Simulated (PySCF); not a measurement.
CF₄, charge +1, doublet, geometry from GFN2-xTB (a state made from the parent by changing its charge; the spin is typed, not shown lowest). Base run: MP2/6-31G* (PySCF).

Here is a job for PySCF.
```python
from pyscf import gto, scf, mp

mol = gto.M(
    atom='''
F     0.01244044   -1.03918526   -0.82138004
C    -0.00000000    0.00000000    0.00000000
F    -0.17290567    1.13627641   -0.65856320
F    -1.00801634   -0.07122209    0.85647908
F     1.16848156   -0.02586906    0.62346417
''',
    basis='6-31g*',
    charge=1,
    spin=1,
    verbose=4,
)

mf = scf.UHF(mol)
mf.kernel()

pt = mp.MP2(mf)
pt.kernel()
print('E(MP2) = %.10f' % pt.e_tot)
```

The base run was repeated with changes; each row names its change, and settings that it needs were set with it.

| change | ΔE vs base (kcal/mol) | SCF-reference <S^2> | SCF cycles | outcome |
|---|---|---|---|---|
| base | 0.000 | 0.798 | 16 | converged |
| charge = 0; multiplicity = 1 | -375.1 | 0.000 | 8 | converged |
| charge = 2; multiplicity = 3 | 541.2 | 2.104 | 14 | converged |
| charge = 1; multiplicity = 4 | 326.4 | 3.830 | 13 | converged |
| charge = 1; multiplicity = 6 | - | - | 50 | not converged |
| charge = 3; multiplicity = 2 | - | - | 50 | not converged |
| charge = 2; multiplicity = 1 | … | 0.000 | 20 | converged |

What belongs in the gaps?


- charge = 2; multiplicity = 1, ΔE vs base (kcal/mol): 509.1

This singlet dication was run on a closed-shell RHF reference, which lies well above the triplet's UHF one (−433.967 against −434.195 hartree). It falls below the triplet only through a much larger MP2 correction, so these rows don't establish which spin state of the dication is lower.

Open shells are given as the SCF converged; they aren't shown to be the lowest states, and a large step between rows can be another state.

All states are at the same geometry, so the differences are vertical. Another spin state of an ion may lie lower. Anions depend strongly on diffuse functions, and one that lies above the neutral species isn't bound at this level. A row whose <S^2> is well above S(S+1) is a mixture of spin states.
